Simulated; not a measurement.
## Four-centre ligand exchange

Start structure (SiH6O2, closed shell), relaxed at PBE0-D4/def2-TZVP:

```csv
atom,x (Å),y (Å),z (Å)
Si1,-0.8134,-0.4408,-0.2365
O2,0.8138,-0.2894,-0.1302
H3,-1.2044,-1.7986,-0.7109
H4,-1.2930,-0.1799,1.1354
O5,-1.4437,0.6572,-1.2843
H6,2.1057,0.8759,1.8094
H7,2.4869,1.2193,2.3534
H8,1.3298,-0.3679,-0.9338
H9,-1.9816,0.3243,-2.0026
```

The step: SiH₄O₂ ([OH][SiH2][OH]) + H₂ → SiH₄O ([OH][SiH3]) + H₂O; bonds formed: Si1–H7, O2–H6; bonds broken: Si1–O2, H6–H7. Computed with an electronic-structure code (basis: def2-TZVPP and def2-QZVPP); correlated methods freeze the cores. Extrapolation: Hartree–Fock as exp(−7.88 √X), correlation as X^−2.97. Energies below are by CCSD(T) at an estimated basis limit (MP2 extrapolated from triple and quadruple zeta, plus CCSD(T) − MP2 in triple zeta).

Problem. What are the electronic barrier and the energy of the step, from the start structure to the end structure? (Judge from chemistry; the value comes from the calculation.)

Solution. The calculation gives: Barrier 2.477 eV; step energy 0.830 eV (uphill); reverse barrier, their difference, 1.647 eV. Barrier and step energy count from the start structure, the reverse barrier from the end structure.

The saddle point: One imaginary mode of 1200i cm⁻¹.
| pair | start (Å) | saddle (Å) | end (Å) |
| --- | --- | --- | --- |
| Si1–H7 | 4.51 | 1.71 | 1.48 |
| O2–H6 | 2.61 | 1.13 | 0.96 |
| Si1–O2 | 1.64 | 1.87 | 2.87 |
| H6–H7 | 0.75 | 1.15 | 2.91 |

Zero-point energy (harmonic, PBE0-D4): ZPE is 1.547 eV at the start and 1.649 eV at the saddle, so the barrier goes from 2.477 to 2.579 eV.

The T1 diagnostic stays at or below 0.012.

Labels in which every atom is bracketed show which atoms are joined, not bond orders.

For scale, one of the runs: CCSD(T)/def2-TZVPP, 188 basis functions, launched by `dft run in.yaml --threads 2 --pin off --events-out ev --progress --plain --max-ram 4352MiB`. Hardware: 2 CPU threads, shared host. Wall time 46 s; peak host memory 2 GiB.
